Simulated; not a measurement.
Molecule: sulfur dioxide, SO$_{2}$, net charge 0, singlet state. 
Coordinates optimised at B3LYP-D3(BJ)/def2-TZVP:
SMILES: [S+]([O-])=O
```xyz
3

S      0.0030    -0.0061     0.3657
O      0.0167     1.2445    -0.3451
O     -0.0228    -1.2322    -0.3863
```
Charge 0, spin multiplicity 1.

Basis-set convergence of Hartree-Fock and CCSD correlation energies (hartree) with the program. Cores are frozen in the correlated levels unless marked. No spin-orbit coupling. Non-relativistic.

The Hartree-Fock reference is unstable (checked in the largest basis), which strains HF and MP2. 

```csv
basis,functions,E(HF),"E(corr, CCSD)"
cc-pV(D+d)Z,51,-547.20889,-0.51915
cc-pV(T+d)Z,99,-547.30154,-0.65132
cc-pV(Q+d)Z,174,-547.31959,-0.69800
```

Extrapolating the two largest sets (X = 3 and 4) as X^-3: E(corr) = (64·(-0.69800) - 27·(-0.65132))/37 = -0.7321 Eh, an estimate of the basis-set limit. The largest set recovers 95.3 % of it, the smallest 70.9 %.
